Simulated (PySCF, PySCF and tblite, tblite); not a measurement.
# C4H7NO: a path driven as rotation about a bond, and NMR exchange, part 2 of 2

PySCF and tblite. Atoms count from 0. Earlier steps stand in the parts before.

## Step 8: Shieldings, start: PBE0/pcSseg-1

The job: settings as JSON, then the geometry in Å.

```
{"job": {"kind": "nmr", "xc": "PBE0", "basis": "pcSseg-1", "pop": false}, "charge": 0, "multiplicity": 1}
C      1.861190     0.165489     0.445586
C      0.846393    -0.210393    -0.603200
O      1.074580    -0.955624    -1.525753
N     -0.383416     0.417549    -0.450949
C     -1.301273     0.250305     0.640450
C     -1.637430    -0.194671    -0.747648
H      1.626127    -0.347286     1.392598
H      2.857879    -0.148227     0.113627
H      1.842956     1.247006     0.641997
H     -1.087297    -0.532218     1.379133
H     -1.747078     1.161758     1.053752
H     -2.334160     0.393744    -1.353648
H     -1.628580    -1.269952    -0.960435
```

The log of the run:

```text
coarse grid: 10832 points
cycle   1  E = -286.0443591253  dE =  9.812e-01  |g| = 8.052e-01  |ddm| = 3.118e+00
cycle   2  E = -285.6160351735  dE =  4.283e-01  |g| = 1.686e+00  |ddm| = 2.177e+00
cycle   3  E = -286.1674739580  dE = -5.514e-01  |g| = 1.700e-01  |ddm| = 1.682e+00
cycle   4  E = -286.1730968816  dE = -5.623e-03  |g| = 7.716e-02  |ddm| = 1.836e-01
cycle   5  E = -286.1742427262  dE = -1.146e-03  |g| = 2.059e-02  |ddm| = 5.518e-02
cycle   6  E = -286.1743270918  dE = -8.437e-05  |g| = 5.071e-03  |ddm| = 1.463e-02
cycle   7  E = -286.1743322667  dE = -5.175e-06  |g| = 1.066e-03  |ddm| = 4.131e-03
final grid: 104640 points
cycle   8  E = -286.2189258476  dE = -1.134e-05  |g| = 1.267e-02  |ddm| = 2.198e-02
cycle   9  E = -286.2188378291  dE =  8.802e-05  |g| = 2.500e-02  |ddm| = 2.581e-02
cycle  10  E = -286.2189569740  dE = -1.191e-04  |g| = 2.151e-03  |ddm| = 1.828e-02
cycle  11  E = -286.2189579519  dE = -9.779e-07  |g| = 1.977e-04  |ddm| = 1.444e-03
cycle  12  E = -286.2189579576  dE = -5.665e-09  |g| = 1.205e-04  |ddm| = 2.775e-04
cycle  13  E = -286.2189579606  dE = -3.062e-09  |g| = 2.179e-05  |ddm| = 1.075e-04
cycle  14  E = -286.2189579607  dE = -8.458e-11  |g| = 8.349e-06  |ddm| = 2.104e-05
converged SCF energy = -286.2189579607

GIAO shielding tensors (ppm)
atom      isotropic    diamagn.    paramagn.     s11        s22        s33       span
  0 C      160.483     250.927     -90.443    138.266    152.647    190.537     52.272
  1 C        3.512     247.851    -244.338    -89.704     12.288     87.952    177.655
  2 O     -184.704     400.816    -585.520   -556.688   -302.122    304.698    861.385
  3 N      168.048     327.976    -159.928    108.676    133.708    261.759    153.083
  4 C      159.053     252.504     -93.450    120.187    163.828    193.145     72.958
  5 C      160.550     254.297     -93.747    120.431    163.426    197.792     77.360
  6 H       29.315      30.157      -0.841     25.320     29.226     33.400      8.080
  7 H       29.459      28.250       1.209     25.470     27.702     35.203      9.734
  8 H       28.981      29.605      -0.624     25.298     28.535     33.110      7.812
  9 H       29.562      31.410      -1.848     25.220     27.090     36.377     11.158
 10 H       29.194      29.990      -0.796     24.334     25.291     37.957     13.623
 11 H       29.394      29.794      -0.400     23.907     25.601     38.674     14.767
 12 H       29.222      31.089      -1.867     24.594     27.130     35.941     11.346
```

Run time: 8.4 s. Hardware: 1 thread of Arm Neoverse V2, shared host; peak memory 0.67 GiB.

In short: HOMO -7.27 eV, LUMO 0.14 eV; dipole 3.42 D.

## Step 9: Shieldings: PBE0/pcSseg-1

The job: settings as JSON, then the geometry in Å.

```
{"job": {"kind": "nmr", "xc": "PBE0", "basis": "pcSseg-1", "pop": false}, "charge": 0, "multiplicity": 1}
C      1.541751    -0.344907     0.304964
C      0.886893     0.329224    -0.859443
O      1.478790     0.748071    -1.820830
N     -0.535216     0.422912    -0.702864
C     -1.288392     0.325741    -1.957343
C     -1.130441     1.624340    -1.296754
H      1.106356    -1.347757     0.433949
H      2.626440    -0.408452     0.158264
H      1.305618     0.212995     1.224388
H     -0.698182     0.166440    -2.866398
H     -2.225177    -0.234164    -1.881218
H     -1.945947     2.061735    -0.713142
H     -0.435309     2.328801    -1.766492
```

The log of the run:

```text
coarse grid: 10832 points
cycle   1  E = -286.0434918323  dE =  9.244e-01  |g| = 7.912e-01  |ddm| = 3.125e+00
cycle   2  E = -285.6733253815  dE =  3.702e-01  |g| = 1.606e+00  |ddm| = 1.766e+00
cycle   3  E = -286.1606868561  dE = -4.874e-01  |g| = 1.634e-01  |ddm| = 1.351e+00
cycle   4  E = -286.1660244839  dE = -5.338e-03  |g| = 6.818e-02  |ddm| = 1.801e-01
cycle   5  E = -286.1669311578  dE = -9.067e-04  |g| = 1.821e-02  |ddm| = 4.991e-02
cycle   6  E = -286.1669942185  dE = -6.306e-05  |g| = 4.905e-03  |ddm| = 1.290e-02
cycle   7  E = -286.1669991330  dE = -4.914e-06  |g| = 1.034e-03  |ddm| = 4.185e-03
final grid: 104640 points
cycle   8  E = -286.2117398168  dE = -1.426e-05  |g| = 1.206e-02  |ddm| = 2.547e-02
cycle   9  E = -286.2116679267  dE =  7.189e-05  |g| = 2.298e-02  |ddm| = 2.286e-02
cycle  10  E = -286.2117681234  dE = -1.002e-04  |g| = 2.305e-03  |ddm| = 1.573e-02
cycle  11  E = -286.2117692286  dE = -1.105e-06  |g| = 2.060e-04  |ddm| = 1.554e-03
cycle  12  E = -286.2117692347  dE = -6.170e-09  |g| = 1.233e-04  |ddm| = 2.812e-04
cycle  13  E = -286.2117692381  dE = -3.354e-09  |g| = 1.839e-05  |ddm| = 1.086e-04
cycle  14  E = -286.2117692382  dE = -5.991e-11  |g| = 8.091e-06  |ddm| = 1.914e-05
converged SCF energy = -286.2117692382

GIAO shielding tensors (ppm)
atom      isotropic    diamagn.    paramagn.     s11        s22        s33       span
  0 C      153.813     249.077     -95.264    134.477    136.603    190.360     55.883
  1 C      -18.172     250.477    -268.650   -113.508    -23.033     82.025    195.533
  2 O     -214.068     400.456    -614.524   -618.118   -368.987    344.901    963.018
  3 N      200.259     322.677    -122.418     79.719    225.769    295.289    215.570
  4 C      152.032     253.030    -100.998    108.669    165.221    182.205     73.535
  5 C      152.073     253.035    -100.962    108.767    165.217    182.235     73.469
  6 H       28.629      29.756      -1.128     25.325     28.164     32.397      7.072
  7 H       29.336      28.592       0.744     25.447     27.412     35.148      9.701
  8 H       28.628      29.737      -1.108     25.336     28.135     32.414      7.078
  9 H       29.308      30.256      -0.949     24.370     27.837     35.716     11.346
 10 H       29.533      30.282      -0.749     23.831     25.989     38.780     14.949
 11 H       29.534      30.283      -0.749     23.830     25.990     38.782     14.952
 12 H       29.302      30.260      -0.958     24.362     27.833     35.712     11.350
```

It took 8.3 s on 1 thread of Arm Neoverse V2, shared host; peak memory 0.68 GiB.

In short: HOMO -7.30 eV, LUMO -0.44 eV; dipole 1.54 D.

## Step 10: Single-point energy, saddle of leg 1: PBE0/pcSseg-1

The job: settings as JSON, then the geometry in Å.

```
{"job": {"kind": "sp", "xc": "PBE0", "basis": "pcSseg-1", "pop": false}, "charge": 0, "multiplicity": 1}
C      1.545593    -0.375013     0.366100
C      0.897236     0.304307    -0.821363
O      1.545325     0.687873    -1.754763
N     -0.520730     0.494310    -0.841728
C     -1.244548     0.790780     0.384566
C     -1.406516    -0.513665    -0.279677
H      1.177067    -1.404487     0.491634
H      2.627827    -0.403944     0.196449
H      1.343973     0.162255     1.305005
H     -0.698600     0.805208     1.335217
H     -2.005507     1.571731     0.286424
H     -2.291407    -0.732017    -0.886201
H     -0.969713    -1.387338     0.218337
```

The log of the run:

```text
coarse grid: 10832 points
cycle   1  E = -286.0176741677  dE =  9.516e-01  |g| = 8.179e-01  |ddm| = 3.123e+00
cycle   2  E = -285.5985582884  dE =  4.191e-01  |g| = 1.686e+00  |ddm| = 2.131e+00
cycle   3  E = -286.1482815822  dE = -5.497e-01  |g| = 1.503e-01  |ddm| = 1.638e+00
cycle   4  E = -286.1526792079  dE = -4.398e-03  |g| = 7.116e-02  |ddm| = 1.724e-01
cycle   5  E = -286.1537072993  dE = -1.028e-03  |g| = 1.776e-02  |ddm| = 5.529e-02
cycle   6  E = -286.1537638516  dE = -5.655e-05  |g| = 5.927e-03  |ddm| = 1.380e-02
cycle   7  E = -286.1537706726  dE = -6.821e-06  |g| = 1.312e-03  |ddm| = 4.673e-03
final grid: 104640 points
cycle   8  E = -286.1992153770  dE = -1.415e-05  |g| = 1.340e-02  |ddm| = 2.377e-02
cycle   9  E = -286.1991218283  dE =  9.355e-05  |g| = 2.601e-02  |ddm| = 2.613e-02
cycle  10  E = -286.1992501744  dE = -1.283e-04  |g| = 2.229e-03  |ddm| = 1.825e-02
cycle  11  E = -286.1992512113  dE = -1.037e-06  |g| = 2.154e-04  |ddm| = 1.513e-03
cycle  12  E = -286.1992512198  dE = -8.535e-09  |g| = 1.088e-04  |ddm| = 3.194e-04
cycle  13  E = -286.1992512224  dE = -2.632e-09  |g| = 2.847e-05  |ddm| = 1.156e-04
cycle  14  E = -286.1992512226  dE = -1.509e-10  |g| = 8.858e-06  |ddm| = 2.439e-05
converged SCF energy = -286.1992512226
```

Wall time 4.4 s (1 thread of Arm Neoverse V2, shared host); peak memory 0.56 GiB.

This run: HOMO -7.36 eV, LUMO -0.42 eV; dipole 4.28 D.

## Step 11: Kinetics and line shapes

The job: settings as JSON, then the geometry in Å.

```
{"job": {"smiles": "CC(=O)N1CC1", "charge": 0, "mult": 1, "motion": "rotation", "what": "amide", "atoms": [1, 3], "drives": [{"terms": [["t", [0, 1, 3, 4], 0.25], ["t", [0, 1, 3, 5], 0.25], ["t", [2, 1, 3, 4], 0.25], ["t", [2, 1, 3, 5], 0.25]], "by": 180, "n": 12}], "flip": [1, 3], "study": "path", "level": {"kind": "nmr", "xc": "PBE0", "basis": "pcSseg-1"}, "fields": [360, 400, 900], "first": 5, "seed": 713, "refine": {"xc": "PBE0", "basis": "def2-SVP"}, "kind": "path"}, "charge": 0, "multiplicity": 1}
C      1.849730     0.149825     0.461132
C      0.886164    -0.225352    -0.643953
O      1.194990    -0.825526    -1.646883
N     -0.364422     0.273583    -0.448070
C     -1.288155     0.268187     0.635021
C     -1.670057    -0.233217    -0.713538
H      1.641305    -0.457679     1.340613
H      2.867767    -0.037250     0.133527
H      1.729069     1.196408     0.727277
H     -1.139154    -0.447312     1.436576
H     -1.643922     1.237569     0.961621
H     -2.295040     0.378692    -1.350753
H     -1.778385    -1.300448    -0.867060
```

The log of the run:

```text
stationary points (kcal/mol above the start)
  n  kind          group   xTB      DFT    lowest mode
  0  minimum      C1       0.00     0.00      67.6
  1  saddle       Cs      12.80    12.17    -137.3
  2  saddle       Cs       7.03     4.58     -85.1
  3  minimum      C1      -0.00     0.00      67.9

GFN2-xTB energies: T/K, barrier G, reaction G (kcal/mol), k forward, k back (1/s)
 150.00     6.96    -0.00        229        228
 200.00     7.10    -0.00    7.3e+04   7.29e+04
 250.00     7.26    -0.00   2.36e+06   2.36e+06
 298.15     7.42     0.00   2.25e+07   2.25e+07
 350.00     7.61     0.00   1.28e+08   1.29e+08
 400.00     7.81     0.00   4.54e+08   4.54e+08
 500.00     8.21     0.00    2.7e+09   2.71e+09

PBE0-D3(BJ)/def2-SVP energies: T/K, barrier G, reaction G (kcal/mol), k forward, k back (1/s)
 150.00     5.11    -0.00   1.13e+05   1.13e+05
 200.00     5.25    -0.00   7.66e+06   7.65e+06
 250.00     5.41    -0.00   9.74e+07   9.74e+07
 298.15     5.58     0.00   5.09e+08   5.09e+08
 350.00     5.76     0.00   1.83e+09   1.83e+09
 400.00     5.96     0.00   4.64e+09   4.65e+09
 500.00     6.36     0.00   1.73e+10   1.74e+10

PBE0/pcSseg-1 + D3(BJ) energies: T/K, barrier G, reaction G (kcal/mol), k forward, k back (1/s)
 150.00     4.51    -0.00   8.43e+05   8.41e+05
 200.00     4.65    -0.00   3.45e+07   3.45e+07
 250.00     4.81    -0.00   3.25e+08   3.25e+08
 298.15     4.98     0.00    1.4e+09    1.4e+09
 350.00     5.17     0.00   4.34e+09   4.34e+09
 400.00     5.36     0.00   9.86e+09   9.87e+09
 500.00     5.76     0.00   3.17e+10   3.17e+10
```

Barriers by level (kcal/mol; entropies in cal/(mol K)). Zero-point and thermal terms come from xTB in every row. ΔG‡ leaves symmetry out; the rate counts one path and all 2 saddles; effective ΔG‡, where given, is the barrier that would give that rate by Eyring's equation alone:

| level | ΔE‡ | with zero-point | ΔH‡ | ΔS‡ | ΔG‡ (298 K) | ΔE of reaction | k at 298 K (1/s) | effective ΔG‡ |
| --- | --- | --- | --- | --- | --- | --- | --- | --- |
| GFN2-xTB | 7.03 | 6.72 | 6.14 | -4.3 | 7.42 | 0.00 | 2.2e+07 | 7.42 |
| PBE0-D3(BJ)/def2-SVP | 5.18 | 4.87 | 4.29 | -4.3 | 5.58 | 0.00 | 5.1e+08 | 5.58 |
| PBE0/pcSseg-1 + D3(BJ) | 4.58 | 4.27 | 3.70 | -4.3 | 4.98 | 0.00 | 1.4e+09 | 4.98 |

Sites that the driver pairs across this motion, and where their lines would merge (no couplings; faster rotations or exchange between molecules can average them sooner):

| nucleus | sites: shielding (ppm) | proton frequency (MHz) | spread (Hz) | coalescence (K) | lines at 298 K |
| --- | --- | --- | --- | --- | --- |
| ¹³C | C4: 159.1; C5: 160.5 | 360 | 135 | 98 | 1 |
| ¹³C | C4: 159.1; C5: 160.5 | 400 | 150 | 98 | 1 |
| ¹³C | C4: 159.1; C5: 160.5 | 900 | 339 | 102 | 1 |
| ¹H | H9: 29.56; H12: 29.22 | 360 | 122 | 97 | 1 |
| ¹H | H9: 29.56; H12: 29.22 | 400 | 136 | 98 | 1 |
| ¹H | H9: 29.56; H12: 29.22 | 900 | 306 | 101 | 1 |
| ¹H | H10: 29.19; H11: 29.39 | 360 | 72 | 95 | 1 |
| ¹H | H10: 29.19; H11: 29.39 | 400 | 80 | 95 | 1 |
| ¹H | H10: 29.19; H11: 29.39 | 900 | 180 | 99 | 1 |

## Step 12: Outcome

The summary covers parts 1 to 2.

| quantity | value |
| --- | --- |
| barrier (PBE0/pcSseg-1 + D3(BJ)) | ΔE‡ 4.6, ΔG‡(298 K) 5.0 kcal/mol |
| barrier (GFN2-xTB) | ΔE‡ 7.0 kcal/mol |
| rate at 298 K | 1.4e+09 s⁻¹ |
| end of the path | the start, renumbered or mirrored |
| coalescence of ¹³C C4 | 102 K at 900 MHz |

In words: The barrier is 4.6 kcal/mol at the DFT level (xTB: 7.0); with thermal terms and the count of paths the DFT value gives a rate of 1.4e+09 s⁻¹ at 298 K. An error of 1.4 kcal/mol changes that rate tenfold. The ¹³C lines of C4 and its partners, 339 Hz apart at 900 MHz, merge at 102 K, so by this path alone the exchange at 298 K is fast for them; other paths were not followed.
